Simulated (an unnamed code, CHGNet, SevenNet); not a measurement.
# Volume per atom of Ge (P6₃/mmc, No. 194, 4 atoms in the cell; start mp-1007760; another form than the element's usual one) at several levels of theory

No measured value is used here.

```tsv
level (code)	value (Å³/atom)
CHGNet 0.3.0	23.86
SevenNet-0	23.81
SevenNet-l3i5	23.89
LDA (unnamed code)	22.17
PBE (unnamed code)	23.86
PBEsol (unnamed code)	22.82
PBE-D3(BJ) (unnamed code)	23.11
PBE-D4 (unnamed code)	23.06
```

CHGNet 0.3.0, SevenNet-0, SevenNet-l3i5, LDA, PBE, PBEsol, PBE-D3(BJ), PBE-D4: the relaxation could not lower the start's symmetry, so the cell can be a saddle point above a distorted one. The unnamed code's density-functional and Hartree–Fock values are scalar-relativistic unless marked +SOC, with PAW data made under PBE.

Machine-learned potentials (CHGNet 0.3.0, SevenNet-0, SevenNet-l3i5) are trained on DFT data: a solid inside that data is no test of them.

A start named mp-… is a Materials Project structure, which need not be a measured phase.

The unnamed code is a quantum-chemistry and plane-wave program.
